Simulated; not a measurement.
`NCNCN`, relaxed with RKS PBE0-D4/def2-TZVP from a PBE-D4/def2-SVP geometry. The force threshold is 0.005 eV/Å; the program also tests the step.

The species carries charge 0 and has multiplicity 1.

Start:

```xyz
14

N     1.219   -0.663    2.037
C     1.078   -0.481    0.607
N    -0.245   -0.024    0.180
C    -0.348    0.404   -1.216
N    -1.585    1.080   -1.548
H     0.646   -1.457    2.350
H     0.828    0.165    2.508
H     1.801    0.296    0.268
H     1.405   -1.434    0.114
H    -0.943   -0.757    0.370
H    -0.213   -0.430   -1.953
H     0.503    1.101   -1.392
H    -2.371    0.417   -1.506
H    -1.775    1.782   -0.820
```

```
        step  energy (eV)  largest force (eV/Å)  largest move (Å)
           1   -6685.3375                 0.769             0.000
           2   -6685.3926                 0.282             0.033
           3   -6685.4007                 0.080             0.025
4 (rejected)   -6685.3998                 0.222             0.040
           5   -6685.4022                 0.026             0.019
           6   -6685.4027                 0.073             0.050
           7   -6685.4031                 0.011             0.013
           8   -6685.4032                 0.006             0.003
           9   -6685.4032                 0.001             0.002
```

End:

```xyz
14

N     1.211   -0.700    2.010
C     1.065   -0.461    0.599
N    -0.243    0.045    0.212
C    -0.336    0.411   -1.193
N    -1.580    1.034   -1.558
H     0.658   -1.495    2.305
H     0.886    0.107    2.529
H     1.799    0.293    0.292
H     1.337   -1.391    0.075
H    -0.950   -0.652    0.426
H    -0.183   -0.446   -1.869
H     0.481    1.112   -1.392
H    -2.344    0.370   -1.533
H    -1.799    1.774   -0.902
```

Hardware: 4 threads of a server CPU on a shared host. Wall time 31 s, peak host memory 0.49 GiB.
